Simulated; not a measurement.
Input file for the program: R-r2SCAN/def2-TZVPP on CH4O (SMILES CO), a point of a torsion scan.

Input:
```yaml
crystal:
  periodic: [false, false, false]
  atoms:
    - {symbol: C, position_ang: [-0.38321338, -0.03809988, -0.00587957]}
    - {symbol: O, position_ang: [0.90606138, -0.44299846, -0.40594644]}
    - {symbol: H, position_ang: [-0.49218017, -0.10219152, 1.08291188]}
    - {symbol: H, position_ang: [-1.17126208, -0.62092225, -0.48651311]}
    - {symbol: H, position_ang: [-0.49269678, 1.00717374, -0.29668442]}
    - {symbol: H, position_ang: [0.90657722, -1.38990172, -0.57305988]}
basis:
  gaussian:
    orbitals: def2-TZVPP
hamiltonian:
  xc: {name: r2SCAN}
scf: {lower_state_search: off}
```

Output:

```
WARN dft: RAYON_NUM_THREADS=2 ignored (pool sized by the plan → 2); use --threads N
Functional definition: r2SCAN
these checks for a lower state are left out or cut short: stability, starts, cluster_reference, orbital_swaps, neighbouring_geometries, increment
integrals: 0.02 GiB planned
567 factors; their error is unknown
mean field: 0.29 GiB planned
mean field evaluation 1: about -3142.7474 eV, gradient 5.4e1 eV
mean field evaluation 2: about -3135.8375 eV, gradient 8.1e1 eV
mean field evaluation 4: about -3148.4747 eV, gradient 3.7e0 eV
mean field evaluation 8: about -3148.5027 eV, gradient 3.0e-2 eV
mean field evaluation 16: about -3148.4885 eV, gradient 8.9e-6 eV
mean field -3148.48849825 eV, -115.7048181884 hartree, gradient 1.9e-6 eV, S^2 0.000000; 0 other end points of the search recorded, 0 dependent functions left out
reference -3148.48850670 eV, -115.7048184991 hartree; 9, 9 occupied and 109, 109 virtual orbitals, 567 factors
Total energy: -3148.48850670 eV, -115.7048184991 hartree
Checks for a lower state left out: stability, starts, cluster_reference, orbital_swaps, neighbouring_geometries, increment
```

Self-consistency was reached.

Cost: about 1.2 core-seconds (a rough figure).
